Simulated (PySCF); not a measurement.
# Computed spin Hamiltonian

C₄H₁₀N (doublet state).
Z-matrix (Å and degrees, GFN2-xTB geometry), rows numbered from 1:
```
C 
C   1  1.4799
C   2  1.5298  1  111.68
C   2  1.5292  1  111.66  3  -124.58
N   2  1.4831  1  108.42  3   117.51
H   1  1.0744  2  119.85  3   -38.41
H   1  1.0742  2  120.16  3   159.12
H   3  1.0878  2  110.35  1    52.48
H   3  1.0865  2  109.61  1   172.06
H   3  1.0864  2  110.31  1   -67.55
H   4  1.0863  2  109.83  1  -176.75
H   4  1.0878  2  110.39  1   -57.07
H   4  1.0865  2  110.20  1    62.84
H   5  1.0147  2  110.21  1   -60.64
H   5  1.0148  2  110.45  1    58.89
```

The hyperfine couplings belong to this conformer and change with its torsions.

Identity: `[CH2]C(C)(C)N` [radical].

Computed with UKS B3LYP, pcH-1 on C H N, non-relativistic, mean-field spin-orbit, GIAO in PySCF. The structure is a single GFN2-xTB conformer in the gas phase; no vibrational or solvent corrections. The geometry wasn't refined by DFT: couplings that depend on bond lengths, twists or pyramidal angles can differ widely from those at the functional's own minimum. The SCF solution wasn't tested for stability.

* g1, g2, g3: 2.00210, 2.00237, 2.00263
* g_iso: 2.00237
* Form of g: rhombic: the two nearest values differ by 48 % of g3 − g1
* ⟨S²⟩: 0.7543 (exact 0.7500)
* α and β electrons: 21, 20
* HOMO–LUMO gap, α and β orbitals: 6.39, 5.18 eV
* Basis functions: 225

Isotropic coupling and dipolar principal values T1 to T3, in G (MHz turned into gauss with g_iso; 10 G = 1 mT):

```
atom  isotope  a_iso     T1     T2    T3  Mulliken spin population
  C1      13C   32.0  -28.0  -27.8  55.8                      1.03
  C2      13C   -9.7   -0.5   -0.4   0.9                     -0.07
  C3      13C    2.2   -0.6   -0.4   1.0                      0.00
  C4      13C    1.5   -0.6   -0.3   0.9                      0.00
  N5      14N    0.9   -2.9   -2.9   5.8                      0.12
  H6       1H  -20.5  -13.4   -0.2  13.6                     -0.04
  H7       1H  -20.6  -13.5   -0.1  13.6                     -0.04
  H8       1H   -0.4   -1.1   -0.9   2.0                      0.00
  H9       1H    1.9   -0.7   -0.4   1.2                      0.00
 H10       1H    0.6   -1.4   -0.8   2.2                      0.00
 H11       1H    1.3   -0.7   -0.5   1.1                      0.00
 H12       1H   -0.4   -1.1   -0.9   2.0                      0.00
 H13       1H    0.7   -1.4   -0.9   2.2                      0.00
 H14       1H   -2.6   -4.2   -0.8   5.1                      0.00
 H15       1H   -2.6   -4.3   -0.8   5.1                      0.00
```

The Mulliken spin populations are largest on C1 (+1.03), N5 (+0.12) and C2 (-0.07). C1 is the only atom above +0.15. The positive populations add up to 1.16 and the negative ones to -0.16, together 2S = 1. The angles at C1 add up to 357.7°, so it is nearly planar; its axial dipolar tensor and the negative couplings of its protons fit spin in a p orbital normal to that plane.

Axes: g3 points within 1° of the C1–C2 bond.

Under fast tumbling the dipolar parts average out, and these isotropic splittings remain: 2 × 1H (H6/H7, I = 1/2, 3 lines) with 2.05 mT, 2 × 1H (H14/H15, I = 1/2, 3 lines) with 0.26 mT, 1 × 14N (N5, I = 1, 3 lines) with 0.09 mT and 6 × 1H (H8 (×6), I = 1/2, 7 lines) with 0.06 mT.

Class means assume fast exchange of nuclei equivalent by connectivity; if that motion is slow, each nucleus keeps its own coupling. The six 1H nuclei of mean +1.7 MHz run from -1.2 to 5.5 MHz in the frozen geometry.

The 13C coupling of C1 (89.8 MHz) shows only in satellite lines or after enrichment, since that isotope makes up about 1.07 % of natural carbon.

β density exceeds α density at some nuclei, such as C2 (-0.0241), H6/H7 (-0.0129) and H14/H15 (-0.0016), spin density in bohr⁻³. In a single determinant that takes different orbitals for the two spins, that is spin polarisation.

Run time: the PySCF run behind this (15 atoms in its input) took 30 s (wall time) on one thread of Intel Xeon Platinum 8488C, with a peak memory of 0.93 GiB. The host was shared with other jobs, which can slow a run.
